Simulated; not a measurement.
A run for the program: R-CCSD(T)/aug-cc-pV(D+d)Z on COS (SMILES O=C=S). Files ending in .json are basis or fitting sets from the Basis Set Exchange.

Input:
```yaml
crystal:
  periodic: [false, false, false]
  atoms:
    - {symbol: O, position_ang: [1.42888886, 0.60524587, 0.11109722]}
    - {symbol: C, position_ang: [0.38896886, 0.17318790, -0.14694875]}
    - {symbol: S, position_ang: [-1.01719678, -0.41113910, -0.49456255]}
basis:
  gaussian:
    orbitals: aug-cc-pV_D+d_Z.json
magnetization: {spin_polarized: false}
correlation: {method: ccsd_t, electrons: outside_noble_gas}
scf: {lower_state_search: off}
```

The head of its log:

```
WARN dft: RAYON_NUM_THREADS=1 ignored (pool sized by the plan → 1); use --threads N
Functional definition: HF
these checks for a lower state are left out or cut short: stability, starts, cluster_reference, orbital_swaps, neighbouring_geometries, increment
integrals: 0.06 GiB planned
770 factors; integrals over basis functions are off by at most 8.1e-4 eV
mean field: 0.14 GiB planned
mean field evaluation 1: about -13884.2633 eV, gradient 3.0e1 eV
mean field evaluation 2: about -13884.2652 eV, gradient 3.0e1 eV
mean field evaluation 4: about -13886.0717 eV, gradient 2.4e0 eV
mean field evaluation 8: about -13886.0955 eV, gradient 4.8e-4 eV
mean field -13886.09553447 eV, -510.3045985583 hartree, gradient 1.2e-6 eV, S^2 0.000000; 0 other end points of the search recorded, 0 dependent functions left out
7 core orbitals not correlated
reference -13886.09553447 eV, -510.3045985583 hartree; 8, 8 occupied and 63, 63 virtual orbitals, 770 factors
```

Task: What total energy does the run end on?

Result: -510.7916 hartree (reference determinant -510.3046, T1 diagnostic 0.019).
